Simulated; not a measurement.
We consider rock-salt TiN, described by PBE (PAW).

A relaxed, unreconstructed slab of the (100) face has 12 atoms, two equal faces of 9.018 Å² each and an energy of -17321.3090 eV. A bulk cell of 4 atoms with the same orientation and in-plane k mesh has -5774.2273 eV. Energies are extrapolated to zero smearing.

Settings: plane-wave cutoff 500 eV, 14×14×1 k mesh (along the axes of the cell as run), Fermi–Dirac smearing 0.05 eV, scalar-relativistic PAW data made under PBE.

Worked out: γ = (E_slab − N E_bulk per atom)/2A = [-17321.3090 − 12 × (-5774.2273/4)]/(2 × 9.018) = 0.0761 eV/Å². With 16.022 J/m² per eV/Å² this is 1.22 J/m², or 0.69 eV per surface cell and face.
